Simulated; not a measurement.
KH (rock salt, space group No. 225), plane-wave PAW PBE, all energies at zero smearing, with the estimated change up to a 700 eV cutoff added, with one set of potentials and settings (totals compare only within such a set). Cell of 2 atoms (1 K, 1 H): -1554.059 eV.

| element | reference phase | E (eV/atom) |
|---|---|---|
| K | Im-3m, 1 atoms in the cell | -1537.7858 |
| H | Cmce, 4 atoms in the cell | -15.8838 |

Formation energy per atom, worked out: (-1554.059 − 1×(-1537.7858) − 1×(-15.8838))/2 = -0.195 eV/atom (-19 kJ per mol of atoms), at 0 K, without zero-point energy or fitted corrections.

Measured, for comparison: ΔH_f (eV/atom) -0.30 [room temperature; 298 K; as given in CRC Handbook of Chemistry and Physics, Standard Thermodynamic Properties of Chemical Substances] against -0.19. The calculation is for a static lattice.

Space group Fm-3m (rock salt). The workflow started from an entry of the Crystallography Open Database (COD). Whether it is the stable phase at ambient conditions was not checked. Symmetry was held in the PBE relaxation; whether a distortion lowers the energy is not shown. The references are the lowest solids computed at this level, not always the standard phases (solids in place of the gases).

Potentials: the later of the program's two PAW sets.
